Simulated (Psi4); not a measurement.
C2H7N, triplet, at the geometry of the source list (a higher spin typed on purpose: for a closed-shell molecule this is an excited state). Base run: HF/6-31G run with Psi4.

Input for Psi4:
```
memory 2 GB

molecule {
0 3
C     1.04930000    0.47290000   -0.01710000
C    -0.08340000   -0.53590000   -0.15270000
N    -1.36590000    0.14560000   -0.05470000
H     2.01030000   -0.01720000   -0.14770000
H     0.93970000    1.24960000   -0.76830000
H     1.02580000    0.93820000    0.96610000
H     0.04450000   -1.33070000    0.60370000
H    -0.04180000   -1.00560000   -1.13970000
H    -2.12890000   -0.51750000   -0.13890000
H    -1.44980000    0.60060000    0.84920000
}

set {
  basis 6-31g
  reference uhf
  stability_analysis check
  scf_type pk
}

energy('scf')
print_variables()
```

The bond that is stretched is that between atoms 8 and 2. A test that says stable can miss a lower solution.

Each row names what was changed in the base input (with any setting that the change needs).

```json
[
 {"change": "base", "ΔE vs base (eV)": "0.00", "<S^2>": "2.008", "outcome": "converged"},
 {"change": "stability_analysis = follow; reference = uhf", "ΔE vs base (eV)": "0.00", "<S^2>": "2.008", "outcome": "converged"},
 {"change": "bond × 1.25", "ΔE vs base (eV)": "1.43", "<S^2>": "2.017", "outcome": "converged"},
 {"change": "stability_analysis = follow; reference = uhf; bond × 1.25", "ΔE vs base (eV)": "-", "<S^2>": "-", "outcome": "not converged"},
 {"change": "bond × 1.5", "ΔE vs base (eV)": "-0.87", "<S^2>": "2.011", "outcome": "converged"},
 {"change": "stability_analysis = follow; reference = uhf; bond × 1.5", "ΔE vs base (eV)": "-0.87", "<S^2>": "2.011", "outcome": "converged"},
 {"change": "bond × 1.8", "ΔE vs base (eV)": "-2.06", "<S^2>": "2.011", "outcome": "converged"},
 {"change": "stability_analysis = follow; reference = uhf; bond × 1.8", "ΔE vs base (eV)": "-2.06", "<S^2>": "2.011", "outcome": "converged"},
 {"change": "bond × 2.2", "ΔE vs base (eV)": "-2.70", "<S^2>": "2.010", "outcome": "converged"},
 {"change": "stability_analysis = follow; reference = uhf; bond × 2.2", "ΔE vs base (eV)": "-2.70", "<S^2>": "2.010", "outcome": "converged"},
 {"change": "bond × 3.0", "ΔE vs base (eV)": "-2.97", "<S^2>": "2.010", "outcome": "converged"},
 {"change": "stability_analysis = follow; reference = uhf; bond × 3.0", "ΔE vs base (eV)": "-2.97", "<S^2>": "2.010", "outcome": "converged"}
]
```

Psi4 reported an instability in these rows: bond × 1.25; stability_analysis = follow; reference = uhf; bond × 1.25 (restricted rows aren't judged here).

On stretching, the SCF can end on different states; <S^2> shows the spin contamination of each.
